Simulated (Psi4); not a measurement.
# AlH2Cl (SMILES [H][Al]([H])[Cl]) at BP86/cc-pV(Q+d)Z (density fitting, sweep point 6), part 2 of 2

Psi4 1.11. Earlier steps stand in the parts before.

### Step 3. The doublet cation at the same level

alclh2.inp

```
memory 1600 mb

molecule m {
  1 2
  Al     0.049780     0.082930    -0.002200
  H      1.587020     0.109500     0.013310
  H     -0.651090     1.451440    -0.019500
  Cl    -0.985710    -1.643880     0.008400
  symmetry c1
}

set {
  basis                cc-pV(Q+d)Z
  reference            uks
  puream               true
  scf_type             df
  dft_radial_points    99
  dft_spherical_points 590
  maxiter              150
}

energy_value, wavefunction = energy('bp86', return_wfn=True)
print_variables()
```

Started as:

```
psi4 -n 1 alclh2.inp alclh2.out
```

alclh2.out:

```text
Psi4 1.11 release

   => Loading Basis Set <=

    Name: CC-PV(Q+D)Z
    Role: ORBITAL
    Keyword: BASIS

         ---------------------------------------------------------
                                   SCF
                              UKS Reference
                        1 Threads,   1525 MiB Core
         ---------------------------------------------------------

  ==> Geometry <==

    Molecular point group: c1
    Full point group: C1

    Geometry (in Angstrom), charge = 1, multiplicity = 2:

       Center              X                  Y                   Z               Mass
    ------------   -----------------  -----------------  -----------------  -----------------
         AL           0.552902476622     0.922029357717    -0.005766588400    26.981538530000
         H            2.090142476622     0.948599357717     0.009743411600     1.007825032230
         H           -0.147967523378     2.290539357717    -0.023066588400     1.007825032230
         CL          -0.482587523378    -0.804780642283     0.004833411600    34.968852682000

  Running in c1 symmetry.

  Rotational constants: A =      4.91164  B =      0.24372  C =      0.23220 [cm^-1]
  Rotational constants: A = 147247.39957  B =   7306.51936  C =   6961.10830 [MHz]
  Nuclear repulsion =   73.011449274731433

  Charge       = 1
  Multiplicity = 2
  Electrons    = 31
  Nalpha       = 16
  Nbeta        = 15

  ==> Algorithm <==

  SCF Algorithm Type is DF.
  DIIS enabled.
  MOM disabled.
  Fractional occupation disabled.
  Guess Type is SAD.
  Energy threshold   = 1.00e-06
  Density threshold  = 1.00e-06
  Integral threshold = 1.00e-12

  ==> Primary Basis <==

  Basis Set: CC-PV(Q+D)Z
    Blend: CC-PV(Q+D)Z
    Number of shells: 56
    Number of basis functions: 188
    Number of Cartesian functions: 230
    Spherical Harmonics?: true
    Max angular momentum: 4

  ==> DFT Potential <==

   => LibXC <=

    Version 7.1.2

   => Composite Functional: BP86 <=

    BP86 GGA Exchange-Correlation Functional

    Deriv               =              1
    GGA                 =           TRUE
    Meta                =          FALSE

    Exchange Hybrid     =          FALSE
    MP2 Hybrid          =          FALSE

   => Exchange Functionals <=

    1.0000     XC_GGA_X_B88

   => Correlation Functionals <=

    1.0000     XC_GGA_C_P86

   => LibXC Density Thresholds  <==

    XC_GGA_C_P86:  1.00E-15
    XC_GGA_X_B88:  1.00E-15

   => Molecular Quadrature <=

    Radial Scheme          =       TREUTLER
    Pruning Scheme         =           NONE
    Nuclear Scheme         =       TREUTLER

    Blocking Scheme        =         OCTREE
    BS radius alpha        =              1
    Pruning alpha          =              1
    Radial Points          =             99
    Spherical Points       =            590
    Total Points           =         224904
    Total Blocks           =           1706
    Max Points             =            256
    Max Functions          =            188
    Weights Tolerance      =       1.00E-15

   => Loading Basis Set <=

    Name: (CC-PV(Q+D)Z AUX)
    Role: JKFIT
    Keyword: DF_BASIS_SCF

  ==> Integral Setup <==

  DFHelper Memory: AOs need 0.113 GiB; user supplied 0.168 GiB.
  SCF_SUBTYPE=INCORE selected. In-core MEM_DF algorithm will be used.
  Using in-core AOs.

  ==> MemDFJK: Density-Fitted J/K Matrices <==

    J tasked:                   Yes
    K tasked:                    No
    wK tasked:                   No
    Memory [MiB]:               172
    Algorithm:                 Core
    Schwarz Cutoff:           1E-12
    Mask sparsity (%):       1.9749
    Fitting Condition:        1E-10

   => Auxiliary Basis Set <=

  Basis Set: (CC-PV(Q+D)Z AUX)
    Blend: CC-PVQZ-JKFIT
    Number of shells: 106
    Number of basis functions: 398
    Number of Cartesian functions: 514
    Spherical Harmonics?: true
    Max angular momentum: 5

  Cached 100.0% of DFT collocation blocks in 0.949 [GiB].

  Minimum eigenvalue in the overlap matrix is 6.7228917646E-05.
  Reciprocal condition number of the overlap matrix is 1.1499178754E-05.
    Using symmetric orthogonalization.

  ==> Pre-Iterations <==

  SCF Guess: Superposition of Atomic Densities via on-the-fly atomic UHF (no occupation information).

   -------------------------
    Irrep   Nso     Nmo
   -------------------------
     A        188     188
   -------------------------
    Total     188     188
   -------------------------

  ==> Iterations <==

                           Total Energy        Delta E     RMS |[F,P]|

   @DF-UKS iter SAD:  -703.69092668109226   -7.03691e+02   0.00000e+00
   @DF-UKS iter   1:  -703.49242884177966    1.98498e-01   1.70191e-03 DIIS/ADIIS
   @DF-UKS iter   2:  -703.36252104530661    1.29908e-01   2.75100e-03 DIIS/ADIIS
   @DF-UKS iter   3:  -703.58019068535384   -2.17670e-01   5.57411e-04 DIIS/ADIIS
   @DF-UKS iter   4:  -703.58752177616441   -7.33109e-03   2.18503e-04 DIIS/ADIIS
   @DF-UKS iter   5:  -703.58627859050989    1.24319e-03   2.98153e-04 DIIS/ADIIS
   @DF-UKS iter   6:  -703.58897281762881   -2.69423e-03   6.55844e-05 DIIS
   @DF-UKS iter   7:  -703.58911362382673   -1.40806e-04   1.34983e-05 DIIS
   @DF-UKS iter   8:  -703.58911877507489   -5.15125e-06   1.99585e-06 DIIS
   @DF-UKS iter   9:  -703.58911889784008   -1.22765e-07   7.76183e-07 DIIS
  Energy and wave function converged.

  ==> Post-Iterations <==

   Electrons on quadrature grid:
      Nalpha   =   15.9999999673 ; deviation = -3.270e-08
      Nbeta    =   14.9999999658 ; deviation = -3.424e-08
      Ntotal   =   30.9999999331 ; deviation = -6.694e-08

   @Spin Contamination Metric:   5.287738651E-03
   @S^2 Expected:                7.500000000E-01
   @S^2 Observed:                7.552877387E-01
   @S   Expected:                5.000000000E-01
   @S   Observed:                5.000000000E-01

    Orbital Energies [Eh]
    ---------------------

    Alpha Occupied:

       1A   -101.023187     2A    -55.719312     3A     -9.455804
       4A     -7.278165     5A     -7.274351     6A     -7.271157
       7A     -4.234729     8A     -2.841572     9A     -2.835624
      10A     -2.834705    11A     -1.012226    12A     -0.670774
      13A     -0.591299    14A     -0.586512    15A     -0.553636
      16A     -0.550457

    Alpha Virtual:

      17A     -0.310804    18A     -0.253226    19A     -0.203518
      20A     -0.177560    21A     -0.136561    22A     -0.134712
      23A     -0.102892    24A     -0.101409    25A     -0.088299
      26A     -0.068575    27A     -0.055576    28A     -0.038759
      29A     -0.002954    30A      0.033475    31A      0.038503
      32A      0.057145    33A      0.067841    34A      0.078841
      35A      0.116343    36A      0.130507    37A      0.141590
      38A      0.153688    39A      0.174570    40A      0.176631
      41A      0.197356    42A      0.234126    43A      0.255420
      44A      0.258537    45A      0.269137    46A      0.269683
      47A      0.311701    48A      0.337329    49A      0.346058
      50A      0.383403    51A      0.387411    52A      0.470844
      53A      0.472172    54A      0.481002    55A      0.549835
      56A      0.551462    57A      0.583370    58A      0.594494
      59A      0.611934    60A      0.756294    61A      0.766407
      62A      0.829103    63A      0.853045    64A      0.863990
      65A      0.874412    66A      0.896051    67A      0.934668
      68A      0.947274    69A      1.003798    70A      1.007475
      71A      1.019307    72A      1.028653    73A      1.034434
      74A      1.037705    75A      1.061349    76A      1.154289
      77A      1.164197    78A      1.169044    79A      1.184696
      80A      1.185763    81A      1.204812    82A      1.247713
      83A      1.258549    84A      1.274893    85A      1.332613
      86A      1.337977    87A      1.404182    88A      1.410233
      89A      1.422555    90A      1.484896    91A      1.527093
      92A      1.533267    93A      1.557023    94A      1.589213
      95A      1.684866    96A      1.711469    97A      1.726389
      98A      1.880413    99A      1.916203   100A      2.003681
     101A      2.009538   102A      2.062645   103A      2.137827
     104A      2.149066   105A      2.198115   106A      2.221484
     107A      2.222194   108A      2.405537   109A      2.412435
     110A      2.527651   111A      2.537180   112A      2.566756
     113A      2.637892   114A      2.648070   115A      2.844561
     116A      2.854582   117A      2.905950   118A      2.949669
     119A      3.038601   120A      3.061192   121A      3.143571
     122A      3.172118   123A      3.232835   124A      3.233880
     125A      3.288947   126A      3.292998   127A      3.397055
     128A      3.399912   129A      3.462618   130A      3.533467
     131A      3.547110   132A      3.569298   133A      3.608437
     134A      3.784964   135A      3.833751   136A      3.857883
     137A      3.932393   138A      3.988502   139A      4.021825
     140A      4.063232   141A      4.272092   142A      4.356001
     143A      4.507963   144A      5.325792   145A      5.359942
     146A      5.444975   147A      5.482016   148A      5.485990
     149A      5.488118   150A      5.601363   151A      5.698635
     152A      5.742026   153A      5.769234   154A      5.796274
     155A      5.800091   156A      5.881933   157A      5.897704
     158A      5.899963   159A      6.004241   160A      6.067109
     161A      7.092144   162A      7.119332   163A      7.214287
     164A      7.264494   165A      7.351570   166A      7.487415
     167A      7.526791   168A      7.612686   169A      7.674676
     170A      7.689462   171A      7.745230   172A      7.781458
     173A      7.955055   174A      8.175140   175A      8.250050
     176A      8.319062   177A      8.484941   178A      8.592352
     179A      8.607169   180A      9.402991   181A     10.206198
     182A     10.222213   183A     10.350869   184A     10.391128
     185A     10.540085   186A     12.169228   187A     12.479453
     188A     22.608432

    Beta Occupied:

       1A   -101.021170     2A    -55.719001     3A     -9.453812
       4A     -7.273195     5A     -7.272361     6A     -7.269902
       7A     -4.234446     8A     -2.841700     9A     -2.834794
      10A     -2.834207    11A     -1.000841    12A     -0.652746
      13A     -0.573725    14A     -0.556986    15A     -0.549427

    Beta Virtual:

      16A     -0.512939    17A     -0.309884    18A     -0.244661
      19A     -0.194900    20A     -0.167758    21A     -0.133051
      22A     -0.126731    23A     -0.100357    24A     -0.098039
      25A     -0.085147    26A     -0.068309    27A     -0.053822
      28A     -0.029142    29A      0.008449    30A      0.039668
      31A      0.046723    32A      0.059338    33A      0.076505
      34A      0.086795    35A      0.123628    36A      0.140132
      37A      0.146343    38A      0.169734    39A      0.178068
      40A      0.180419    41A      0.205546    42A      0.238882
      43A      0.254805    44A      0.260549    45A      0.273461
      46A      0.278863    47A      0.317453    48A      0.344375
      49A      0.353356    50A      0.390114    51A      0.392371
      52A      0.470799    53A      0.483554    54A      0.486861
      55A      0.561282    56A      0.567983    57A      0.594218
      58A      0.603014    59A      0.629538    60A      0.771825
      61A      0.780090    62A      0.844994    63A      0.863511
      64A      0.864219    65A      0.886541    66A      0.898581
      67A      0.946119    68A      0.951058    69A      1.003795
      70A      1.012780    71A      1.028953    72A      1.044889
      73A      1.047029    74A      1.051019    75A      1.063726
      76A      1.165149    77A      1.178126    78A      1.180667
      79A      1.186668    80A      1.197578    81A      1.219213
      82A      1.246157    83A      1.273192    84A      1.282525
      85A      1.335637    86A      1.342981    87A      1.411049
      88A      1.427109    89A      1.435315    90A      1.488186
      91A      1.534900    92A      1.539178    93A      1.565234
      94A      1.601283    95A      1.689462    96A      1.736241
      97A      1.747239    98A      1.910298    99A      1.942051
     100A      2.004191   101A      2.032352   102A      2.075818
     103A      2.170128   104A      2.173658   105A      2.235145
     106A      2.238454   107A      2.252957   108A      2.436498
     109A      2.449979   110A      2.560076   111A      2.569954
     112A      2.591750   113A      2.664846   114A      2.670397
     115A      2.873782   116A      2.878827   117A      2.917413
     118A      2.969284   119A      3.060868   120A      3.062693
     121A      3.147198   122A      3.195965   123A      3.252244
     124A      3.253447   125A      3.301635   126A      3.305546
     127A      3.402728   128A      3.408429   129A      3.463964
     130A      3.552013   131A      3.564037   132A      3.589327
     133A      3.625374   134A      3.797648   135A      3.834657
     136A      3.867409   137A      3.947421   138A      3.994017
     139A      4.023099   140A      4.073004   141A      4.273481
     142A      4.364321   143A      4.516022   144A      5.328770
     145A      5.386098   146A      5.495764   147A      5.529126
     148A      5.532680   149A      5.536931   150A      5.649860
     151A      5.748550   152A      5.792391   153A      5.818634
     154A      5.845467   155A      5.845733   156A      5.930064
     157A      5.930559   158A      5.947658   159A      6.051868
     160A      6.089244   161A      7.160195   162A      7.187578
     163A      7.255445   164A      7.321047   165A      7.419157
     166A      7.551624   167A      7.592238   168A      7.676535
     169A      7.716083   170A      7.752930   171A      7.808582
     172A      7.845090   173A      8.017328   174A      8.236826
     175A      8.309654   176A      8.379170   177A      8.544918
     178A      8.639419   179A      8.652541   180A      9.428908
     181A     10.214002   182A     10.230673   183A     10.351795
     184A     10.399304   185A     10.545078   186A     12.173582
     187A     12.480283   188A     22.614053

    Final Occupation by Irrep:
              A
    DOCC [    15 ]
    SOCC [     1 ]
    NA   [    16 ]
    NB   [    15 ]

  @DF-UKS Final Energy:  -703.58911889784008

   => Energetics <=

    Nuclear Repulsion Energy =             73.0114492747314330
    One-Electron Energy =               -1110.7104910656510128
    Two-Electron Energy =                 381.5237156253741659
    DFT Exchange-Correlation Energy =     -47.4137927322945671
    Empirical Dispersion Energy =           0.0000000000000000
    VV10 Nonlocal Energy =                  0.0000000000000000
    Total Energy =                       -703.5891188978400805

  UHF NO Occupations:
  HONO-2 :   14  A 1.9993468
  HONO-1 :   15  A 1.9981788
  HONO-0 :   16  A 1.0000000
  LUNO+0 :   17  A 0.0018212
  LUNO+1 :   18  A 0.0006532
  LUNO+2 :   19  A 0.0001031
  LUNO+3 :   20  A 0.0000459

Computation Completed

Properties will be evaluated at   0.000000,   0.000000,   0.000000 [a0]

Properties computed using the SCF density matrix

 Multipole Moments:

 ------------------------------------------------------------------------------------
     Multipole            Electronic (a.u.)      Nuclear  (a.u.)        Total (a.u.)
 ------------------------------------------------------------------------------------

 L = 1.  Multiply by 2.5417464519 to convert [e a0] to [Debye]
 Dipole X            :         -0.9011704            1.7497338            0.8485634
 Dipole Y            :         -1.5039553            2.9182085            1.4142532
 Dipole Z            :          0.0012785           -0.0115667           -0.0102882
 Magnitude           :                                                    1.6493264

 ------------------------------------------------------------------------------------

	total time  =         17 seconds =       0.28 minutes

  Variable Map:
  ----------------------------------------------------------------------------
  "CURRENT ENERGY"              =>    -703.589118897840
  "CURRENT REFERENCE ENERGY"    =>    -703.589118897840
  "DD SOLVATION ENERGY"         =>       0.000000000000
  "DFT FUNCTIONAL TOTAL ENERGY" =>    -703.589118897840
  "DFT TOTAL ENERGY"            =>    -703.589118897840
  "DFT VV10 ENERGY"             =>       0.000000000000
  "DFT XC ENERGY"               =>     -47.413792732295
  "GRID ELECTRONS ALPHA"        =>      15.999999967301
  "GRID ELECTRONS BETA"         =>      14.999999965757
  "GRID ELECTRONS TOTAL"        =>      30.999999933059
  "NUCLEAR REPULSION ENERGY"    =>      73.011449274731
  "ONE-ELECTRON ENERGY"         =>   -1110.710491065651
  "PCM POLARIZATION ENERGY"     =>       0.000000000000
  "PE ENERGY"                   =>       0.000000000000
  "SCF ITERATION ENERGY"        =>    -703.589118897840
  "SCF ITERATIONS"              =>       9.000000000000
  "SCF TOTAL ENERGY"            =>    -703.589118897840
  "TWO-ELECTRON ENERGY"         =>     381.523715625374
  "XC GRID RADIAL POINTS"       =>      99.000000000000
  "XC GRID SPHERICAL POINTS"    =>     590.000000000000
  "XC GRID TOTAL POINTS"        =>  224904.000000000000

  Array Variable Map:
  ----------------------------------------------------------------------------
  "CURRENT DIPOLE"              =>       0.848563360400 ... -0.010288163956 1 by 3
  "SCF DIPOLE"                  =>       0.848563360400 ... -0.010288163956 1 by 3
  "SCF TOTAL ENERGIES"          =>    -703.690926681092 ... -703.589118897840 1 by 10

    Psi4 run time: 0:00:16.52
```

Wall time 18 s (1 thread of Intel Xeon Platinum 8559C (Emerald Rapids), shared host); peak memory 1.4 GiB.

### Step 4. Outcome

The summary covers parts 1 to 2.

At BP86/cc-pV(Q+d)Z (density fitting, sweep point 6):

```
                                          quantity          value
                      singlet AlH2Cl: total energy  -703.97964 Eh
                     singlet AlH2Cl: dipole moment         0.50 D
                       singlet AlH2Cl: HOMO energy       -7.30 eV
                       singlet AlH2Cl: LUMO energy       -2.34 eV
                     singlet AlH2Cl: HOMO–LUMO gap        4.97 eV
                      doublet cation: total energy  -703.58912 Eh
doublet cation: HOMO energy (highest over α and β)      -14.95 eV
 doublet cation: LUMO energy (lowest over α and β)      -13.96 eV
                              doublet cation: ⟨S²⟩          0.755
vertical ionisation energy (to the doublet cation)      10.627 eV
```

The vertical ionisation energy comes to 10.63 eV (1025 kJ/mol). −ε(HOMO) before ionisation, 7.30 eV, is 3.32 eV below this ionisation energy.
